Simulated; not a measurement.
# One elementary step

Start structure (SiH2F2, singlet), relaxed at PBE0-D4/def2-TZVP:

Si1  (0.035, -0.022, -0.035)
H2  (0.688, 0.758, -1.103)
H3  (0.398, -1.451, -0.008)
F4  (-1.536, 0.094, -0.216)
F5  (0.416, 0.621, 1.363)
(Å)

The step: SiH₂F₂ ([F][SiH2][F]) → SiF₂ + H₂; bonds formed: H2–H3; bonds broken: Si1–H2, Si1–H3. Basis: def2-TZVPP and def2-QZVPP; cores frozen in the correlated methods. Extrapolation: Hartree–Fock as exp(−7.88 √X), correlation as X^−2.97. Energies below are by CCSD(T) at an estimated basis limit (MP2 extrapolated from triple and quadruple zeta, plus CCSD(T) − MP2 in triple zeta).

Q: What are the electronic barrier and the energy of the step, from the start structure to the end structure? (An estimate is asked for; the value comes from the calculation.)

A: Computed: Barrier 3.813 eV; step energy 1.656 eV (uphill); reverse barrier, their difference, 2.157 eV. Barrier and step energy count from the start structure, the reverse barrier from the end structure.

The saddle point: One imaginary mode of 1520i cm⁻¹.
```json
{"pair": "H2–H3", "start (Å)": "2.48", "saddle (Å)": "1.23", "end (Å)": "0.75"}
{"pair": "Si1–H2", "start (Å)": "1.47", "saddle (Å)": "1.76", "end (Å)": "3.23"}
{"pair": "Si1–H3", "start (Å)": "1.47", "saddle (Å)": "1.48", "end (Å)": "3.28"}
```

Zero-point energy (harmonic, PBE0-D4): ZPE is 0.624 eV at the start and 0.495 eV at the saddle, so the barrier goes from 3.813 to 3.683 eV.

First-order rate constant out of the start structure at 498 K by transition-state theory, with harmonic vibrational free energies alone and no tunnelling: ΔA‡ = 3.680 eV, so k = (kB T/h) exp(−ΔA‡/kB T) ≈ 10^-24 s⁻¹ (an order of magnitude at best: rotation, the number of equivalent paths and anharmonicity are left out).

No T1 diagnostic of these runs exceeds 0.016. The restricted Hartree–Fock reference is unstable towards an unrestricted one at one or more of these structures. A large double-excitation amplitude points to some diradical character; no triplet was computed. The end structure is not quite a true minimum (one mode of 62i cm⁻¹).

Losses and insertions of silylenes and their heavier kin drive the gas-phase chemistry of silicon and germanium vapour deposition.

Labels in which every atom is bracketed show which atoms are joined, not bond orders.

For scale, one of the runs: CCSD(T)/def2-TZVPP, 132 basis functions, launched by `dft run in.yaml --threads 2 --pin off --events-out ev --progress --plain --max-ram 4352MiB`. Hardware: 2 CPU threads of an Intel Xeon 6975P-C, shared host. Wall time 6.5 s; peak host memory 0.77 GiB.
